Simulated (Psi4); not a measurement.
**SiHCl (SMILES [SiH]Cl): PBE0/cc-pVTZ**

Aim: the vertical singlet–triplet gap of SiHCl at PBE0/cc-pVTZ, from 2 runs. 

Program for the calculation: Psi4 1.11.

5 further runs of the same task are left out: 3 that didn't finish, 2 set aside as unsound or not needed.

### Step 1. The structure to begin with

The species is SiHCl (3 atoms), meant as a singlet with charge 0. As SMILES, `[SiH]Cl`. The coordinates come from a PBE0-D4/def2-TZVP relaxation.

Bond lengths: Si1–Cl2 2.077 Å, Si1–H3 1.529 Å. Angles: Cl2–Si1–H3 94.7°.

### Step 2. The energy at PBE0/cc-pVTZ

File job.py:

```python
import psi4

psi4.set_memory('2200 MB')
psi4.set_num_threads(1)
psi4.set_output_file('output.dat', False)

m = psi4.geometry("""
0 1
Si    -1.03613683     1.07897693    -0.44202584
Cl     2.41019449     0.66673317     1.39127306
H     -1.37407656    -1.74571010    -0.94924723
units bohr
symmetry c1
no_reorient
no_com
""")

psi4.set_options({
    'puream': True,
    'e_convergence': 1e-09,
    'd_convergence': 1e-08,
    'scf_type': 'pk',
    'dft_radial_points': 99,
    'dft_spherical_points': 590,
})

e = psi4.energy("pbe0/cc-pVTZ")
print(f'pbe0/cc-pVTZ energy: {e:.10f} Eh')
for k, v in sorted(psi4.core.scalar_variables().items()):
    print(f'{k:45s} {v:18.10f}')
```

Command:

```bash
$ python job.py
```

output.dat:

```text
[...]
  Running in c1 symmetry.
[...]
  Nuclear repulsion =   68.835516131216565
[...]
  Multiplicity = 1
[...]
  Nalpha       = 16
  Nbeta        = 16
[...]
    Number of basis functions: 82
[...]
   @RKS iter   1:  -750.00826580867533   -2.85651e-01   3.40502e-03 ADIIS/DIIS
[...]
   @RKS iter  10:  -750.03683295362748   -1.59162e-12   3.45912e-09 DIIS
[...]
    Orbital Energies [Eh]
    ---------------------
    Doubly Occupied:
       1A   -101.737497     2A    -66.323707     3A     -9.541595
       4A     -7.273446     5A     -7.271192     6A     -7.268491
       7A     -5.383283     8A     -3.720996     9A     -3.716291
      10A     -3.711318    11A     -0.854514    12A     -0.525564
      13A     -0.395635    14A     -0.365328    15A     -0.354783
      16A     -0.257193
[...]
  @RKS Final Energy:  -750.03683295362748
   => Energetics <=
    Nuclear Repulsion Energy =             68.8355161312165649
    One-Electron Energy =               -1174.0592374451184696
    Two-Electron Energy =                 392.3399290743492998
    DFT Exchange-Correlation Energy =     -37.1530407140747911
    Empirical Dispersion Energy =           0.0000000000000000
    VV10 Nonlocal Energy =                  0.0000000000000000
    Total Energy =                       -750.0368329536273677
[...]
 Multipole Moments:
 ------------------------------------------------------------------------------------
     Multipole            Electronic (a.u.)      Nuclear  (a.u.)        Total (a.u.)
 ------------------------------------------------------------------------------------
 L = 1.  Multiply by 2.5417464519 to convert [e a0] to [Debye]
 Dipole X            :        -25.4263148           25.0933142           -0.3330007
 Dipole Y            :        -24.7610397           24.6944308           -0.0666089
 Dipole Z            :        -16.7033401           16.5140330           -0.1893071
 Magnitude           :                                                    0.3887974
[...]
```

The script printed:

```text
pbe0/cc-pVTZ energy: -750.0368329536 Eh
CURRENT ENERGY                                   -750.0368329536
CURRENT REFERENCE ENERGY                         -750.0368329536
DD SOLVATION ENERGY                                 0.0000000000
DFT FUNCTIONAL TOTAL ENERGY                      -750.0368329536
DFT TOTAL ENERGY                                 -750.0368329536
DFT VV10 ENERGY                                     0.0000000000
DFT XC ENERGY                                     -37.1530407141
GRID ELECTRONS ALPHA                               16.0000000071
GRID ELECTRONS BETA                                16.0000000071
GRID ELECTRONS TOTAL                               32.0000000141
NUCLEAR REPULSION ENERGY                           68.8355161312
ONE-ELECTRON ENERGY                             -1174.0592374451
PCM POLARIZATION ENERGY                             0.0000000000
PE ENERGY                                           0.0000000000
SCF ITERATION ENERGY                             -750.0368329536
SCF ITERATIONS                                     10.0000000000
SCF TOTAL ENERGY                                 -750.0368329536
TWO-ELECTRON ENERGY                               392.3399290743
XC GRID RADIAL POINTS                              99.0000000000
XC GRID SPHERICAL POINTS                          590.0000000000
XC GRID TOTAL POINTS                           165362.0000000000
```

It took 27 s on 1 thread of Intel Xeon at 2.50GHz (Skylake/Cascade Lake), shared host; peak memory 0.87 GiB.

### Step 3. The triplet: energy and forces at UPBE0/cc-pVTZ

File calc.inp:

```
memory 2200 MB

molecule {
  0 3
  Si
  Cl 1 R2
  H 1 R3 2 A3

  R2 = 2.077189
  R3 = 1.52916
  A3 = 94.70332
  symmetry c1
}

set globals {
  basis                cc-pVTZ
  reference            uks
  puream               true
  e_convergence        1e-09
  d_convergence        1e-08
  scf_type             pk
  dft_radial_points    99
  dft_spherical_points 590
  maxiter              100
}

result, w = gradient('pbe0', return_wfn=True)
oeprop(w, 'MAYER_INDICES', 'LOWDIN_CHARGES', 'DIPOLE')
```

Command:

```bash
$ psi4 -n 1 calc.inp calc.out
```

calc.out:

```text
[...]
  Running in c1 symmetry.
[...]
  Nuclear repulsion =   68.835528784326954
[...]
  Multiplicity = 3
[...]
  Nalpha       = 17
  Nbeta        = 15
[...]
    Number of basis functions: 82
[...]
   @UKS iter   1:  -749.94904910930745   -2.26434e-01   3.43593e-03 DIIS/ADIIS
[...]
   @UKS iter  12:  -749.98291322485352   -6.93490e-12   6.20991e-09 DIIS
[...]
   @S^2 Observed:                2.004351345E+00
[...]
    Orbital Energies [Eh]
    ---------------------
    Alpha Occupied:
       1A   -101.739960     2A    -66.328369     3A     -9.543455
       4A     -7.276847     5A     -7.271706     6A     -7.271527
       7A     -5.389981     8A     -3.725717     9A     -3.725518
      10A     -3.722145    11A     -0.857974    12A     -0.549271
      13A     -0.411079    14A     -0.369232    15A     -0.367845
      16A     -0.305537    17A     -0.204579
    Alpha Virtual:
      18A     -0.022305    19A      0.031342    20A      0.139904
      21A      0.163941    22A      0.174971    23A      0.188696
      24A      0.203282    25A      0.212701    26A      0.240972
[...]
  @UKS Final Energy:  -749.98291322485352
   => Energetics <=
    Nuclear Repulsion Energy =             68.8355287843269537
    One-Electron Energy =               -1173.9196587505084608
    Two-Electron Energy =                 392.2536814037281374
    DFT Exchange-Correlation Energy =     -37.1524646624001562
    Empirical Dispersion Energy =           0.0000000000000000
    VV10 Nonlocal Energy =                  0.0000000000000000
    Total Energy =                       -749.9829132248535188
[...]
  -Total Gradient:
     Atom            X                  Y                   Z
    ------   -----------------  -----------------  -----------------
       1        0.020425386273     0.014411265372     0.000000000000
       2       -0.011035757147    -0.000143940745    -0.000000000000
       3       -0.009389255172    -0.014269070901    -0.000000000000
[...]
 Multipole Moments:
 ------------------------------------------------------------------------------------
     Multipole            Electronic (a.u.)      Nuclear  (a.u.)        Total (a.u.)
 ------------------------------------------------------------------------------------
 L = 1.  Multiply by 2.5417464519 to convert [e a0] to [Debye]
 Dipole X            :          1.4649265           -1.4276608            0.0372658
 Dipole Y            :         -1.5472654            2.0687757            0.5215103
 Dipole Z            :         -0.0000000            0.0000000           -0.0000000
 Magnitude           :                                                    0.5228400
[...]
```

Wall time 81 s (1 thread of Intel Xeon at 2.50GHz (Skylake/Cascade Lake), shared host); peak memory 0.87 GiB.

### Step 4. Results

Level: PBE0/cc-pVTZ.

```
                                        quantity          value
                           singlet: total energy  -750.03683 Eh
                          singlet: dipole moment         0.99 D
                            singlet: HOMO energy       -7.00 eV
                            singlet: LUMO energy       -2.98 eV
                          singlet: HOMO–LUMO gap        4.02 eV
                           triplet: total energy  -749.98291 Eh
                          triplet: dipole moment         1.33 D
     triplet: HOMO energy (highest over α and β)       -5.57 eV
      triplet: LUMO energy (lowest over α and β)       -4.43 eV
                                   triplet: ⟨S²⟩          2.004
               triplet: largest force on an atom     1.285 eV/Å
vertical energy of the triplet above the singlet       1.467 eV
```

At this shape the triplet lies 1.47 eV (34 kcal/mol) above the singlet.
